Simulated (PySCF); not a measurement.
**CH3S− (SMILES C[S-]) at RPA/STO-3G**

Aim: the energy change on altering one bond length of CH3S− at RPA/STO-3G, from 2 runs. Input form: a Python script.

The calculation is run with PySCF 2.14.0.

**1. Starting point**

CH3S− has 5 atoms, charge -1, and is taken as a singlet. SMILES: `C[S-]`. The shape is that of a GFN2-xTB optimisation.

Bond lengths: C1–S2 1.805 Å, C1–H3 1.097 Å, C1–H4 1.096 Å, C1–H5 1.097 Å. Angles: S2–C1–H3 110.5°, S2–C1–H4 110.5°, S2–C1–H5 110.5°, H3–C1–H4 108.4°, H3–C1–H5 108.4°, H4–C1–H5 108.4°.

**2. A single-point energy at RPA/STO-3G**

input.xyz reads:

```xyz
5

C     -0.112660     0.025830     0.060890
S      1.442490    -0.332230    -0.782910
H     -0.264190    -0.667200     0.897190
H     -0.956990    -0.075470    -0.630950
H     -0.108640     1.049080     0.455770
```

run.py reads:

```python
from pyscf import gto
from pyscf.gw.rpa import RPA

mol = gto.M(
    atom='input.xyz',
    spin=0,
    max_memory=1860,
    basis='sto-3g',
    charge=-1,
    verbose=3,
)

hf = mol.RHF()
hf.conv_tol = 1e-10
hf.kernel()
if not hf.converged:
    hf = hf.newton().run(hf.mo_coeff, hf.mo_occ)

rpa = RPA(hf, frozen=6)
rpa.kernel()
e_exx = hf.e_tot
e_tot = e_exx + rpa.e_corr
print('Final energy', e_tot)
```

Launch:

```bash
OMP_NUM_THREADS=1 python run.py
```

Output:

```text
converged SCF energy = -432.102272139137
E(RPA) = -431.985058447941  E_corr = -0.0904576883822064  E_hf = -431.894600759559
Final energy -432.1927298275193
```

Wall time 0.99 s (1 thread of Intel Xeon Platinum 8259CL at 2.50GHz (Skylake/Cascade Lake), shared host); peak memory 0.12 GiB.

**3. The distorted shape, same level**

job.py reads:

```python
from pyscf import gto, scf
from pyscf.gw.rpa import RPA

mol = gto.M(
    atom='''
C      0.302526     2.406122    -2.729571
S      3.241334     1.729487    -4.324122
H     -0.499247    -1.260825     1.695443
H     -1.293026     2.214693    -4.036960
H      0.310123     4.339784    -1.983356
''',
    basis='sto-3g',
    unit='bohr',
    max_memory=1860,
    verbose=3,
    charge=-1,
)

hf = scf.RHF(mol)
hf.conv_tol = 1e-10
hf.kernel()
if not hf.converged:
    hf = hf.newton().run(hf.mo_coeff, hf.mo_occ)

rpa = RPA(hf, frozen=6)
rpa.kernel()
e_exx = hf.e_tot
etot = e_exx + rpa.e_corr
print(f'total energy: {etot:.8f} hartree')
```

Launch:

```bash
OMP_NUM_THREADS=1 python job.py
```

Output:

```text
converged SCF energy = -431.810938323575
E(RPA) = -431.776997963982  E_corr = -0.169831124457957  E_hf = -431.607166839524
total energy: -431.98076945 hartree
```

It took 1 s on 1 thread of Intel Xeon Platinum 8259CL at 2.50GHz (Skylake/Cascade Lake), shared host; peak memory 0.12 GiB.

**4. Outcome**

Level: RPA/STO-3G, 6 core orbitals frozen.

| quantity | value |
| --- | --- |
| first shape: total energy | -432.19273 Eh |
| first shape: HOMO energy (Hartree–Fock orbitals) | 4.62 eV |
| first shape: LUMO energy (Hartree–Fock orbitals) | 23.84 eV |
| first shape: HOMO–LUMO gap (Hartree–Fock orbitals) | 19.22 eV |
| first shape: RPA correlation energy (valence) | -90.5 mEh |
| distorted shape: total energy | -431.98077 Eh |
| distorted shape: HOMO energy (Hartree–Fock orbitals) | 4.40 eV |
| distorted shape: LUMO energy (Hartree–Fock orbitals) | 9.68 eV |
| distorted shape: HOMO–LUMO gap (Hartree–Fock orbitals) | 5.28 eV |
| distorted shape: RPA correlation energy (valence) | -169.8 mEh |
| energy change with the C1–H3 bond stretched from 1.097 to 3.071 Å | 5.768 eV |

What this shows: One bond (distorted shape) is far stretched, which a spin-restricted single reference describes badly; a broken-symmetry solution may lie lower. With the C1–H3 bond stretched from 1.097 to 3.071 Å the energy rises by 5.77 eV (557 kJ/mol). The first shape isn't relaxed at this level, so the change isn't measured from a minimum. A restricted reference can't describe the breaking bond well at this length. The HOMO of this anion lies above zero, so its frontier levels hang on the basis. The HOMO (first shape) lies at positive energy, 4.62 eV: the electron is unbound at this level or held by a compact basis; values depend on the basis. Mulliken charges (distorted shape) of the mean-field density run from -0.57 on H3 to -0.00 on H4; they depend strongly on the basis. The HOMO (distorted shape) lies at positive energy, 4.40 eV: the electron is unbound at this level or held by a compact basis; values depend on the basis.
